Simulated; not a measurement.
Program: an electronic-structure code. Geometries: PBE0-D4/def2-TZVP. ΔE: electronic, gas phase. CCSD(T)/CBS adds triple-zeta CCSD(T) − MP2 to the extrapolated MP2 energy (def2 sets, frozen cores). This one scheme is used for every species. Functionals use def2-TZVPP. B3LYP here is the variant with VWN-RPA as its local correlation; programs differ in this. One conformer a species, not always the lowest.

Consider the substitution at a C–C bond: `CCC(CC)CC` + `C#CO` → `C#COCC` + `CCCCC`.

`CCC(CC)CC`:

```xyz
23

C     1.137    0.831    2.147
C     0.669   -0.351    1.315
C    -0.028    0.032    0.009
C     0.976    0.560   -1.016
C     0.351    1.330   -2.168
C    -0.823   -1.146   -0.556
C    -2.095   -1.469    0.211
H     1.625    0.499    3.066
H     1.851    1.458    1.608
H     0.292    1.465    2.432
H    -0.008   -0.958    1.923
H     1.522   -1.000    1.076
H    -0.738    0.842    0.232
H     1.698    1.211   -0.515
H     1.555   -0.288   -1.404
H    -0.193    2.205   -1.801
H    -0.354    0.720   -2.738
H     1.113    1.683   -2.867
H    -1.089   -0.938   -1.597
H    -0.169   -2.026   -0.583
H    -2.621   -2.316   -0.236
H    -1.894   -1.727    1.253
H    -2.779   -0.616    0.209
```

`C#CO`:

```xyz
5

C    -0.990   -0.214    0.461
C     0.070   -0.133   -0.090
O     1.213   -0.117   -0.712
H    -1.930   -0.280    0.951
H     1.636    0.744   -0.611
```

`C#COCC`:

Cartesian coordinates in Å:
```
C -1.843 0.631 1.621
C -1.245 0.804 0.595
O -0.625 1.011 -0.518
C 0.721 0.486 -0.577
C 0.734 -1.019 -0.603
H -2.386 0.489 2.522
H 1.130 0.913 -1.493
H 1.277 0.882 0.278
H 0.283 -1.425 0.304
H 0.188 -1.398 -1.468
H 1.765 -1.375 -0.660
```

`CCCCC`:

Z-matrix (Å, degrees):
```
C
C 1 1.519
H 1 1.094 2 111.1
H 1 1.092 2 111.7 3 -120.2
H 1 1.094 2 111.1 3 119.5
C 2 1.521 1 112.7 3 -60.0
H 2 1.095 1 109.3 3 62.5
H 2 1.097 1 109.6 3 178.4
C 6 1.523 2 114.5 1 -177.1
H 6 1.098 2 109.2 1 60.1
H 6 1.096 2 108.6 1 -55.0
C 9 1.521 6 114.1 2 -65.1
H 9 1.095 6 108.8 2 172.9
H 9 1.097 6 109.1 2 57.7
H 12 1.092 9 111.9 6 63.4
H 12 1.094 9 110.9 6 -56.8
H 12 1.092 9 111.2 6 -176.6
```

| level | ΔE (kJ/mol) |
| --- | --- |
| B3LYP-D4 | 15.8 |
| B2PLYP | 14.5 |

Problem. What does CCSD(T)/CBS give? (Estimate.)

Solution. The calculation gave: +27.0 kJ/mol. The listed levels differ from it by -11.2, -12.5 kJ/mol.

Largest T1 diagnostic among the species: 0.013.

In def2-TZVPP, CCSD(T) changes the Hartree–Fock value by +24.0 kJ/mol (the triples alone add +1.8 kJ/mol) and MP2 changes it by +28.2 kJ/mol. The D4 term adds +9.0 kJ/mol with B3LYP and +5.5 kJ/mol with PBE0; it sums over pairs of atoms, weighted by their polarisabilities, and B3LYP, whose exchange is more repulsive, gets the larger term.

CCSD(T)/CBS has its own doubt, a few kJ/mol and more with outer-core shells, so smaller differences from it don't rank the levels.

Wall times of runs on species here (5 to 23 atoms): PBE0-D4/def2-TZVPP single point (4 runs), 0.45 to 10 s each on 2 to 4 threads, plus one NVIDIA H100 GPU for 2 of the runs; B3LYP-D4/def2-TZVPP single point (4 runs), 0.65 to 13 s each on 2 to 4 threads, plus one NVIDIA H100 GPU for 2 of the runs; PBE0-D4/def2-TZVP vibrational analysis, 10 s on 4 threads; PBE0-D4/def2-TZVP relaxation (4 runs), 3.5 to 36 s each on 2 to 4 threads, plus one NVIDIA H100 GPU for 2 of the runs; CCSD(T)/def2-TZVPP single point (4 runs), 2.7 s to 4.1 min each on 2 to 4 threads, plus one NVIDIA H100 GPU for 2 of the runs. They ran on various AMD EPYC, Arm Neoverse and Intel Xeon processors (where recorded). Some hosts and some GPUs were shared with other jobs. The program was a development build.
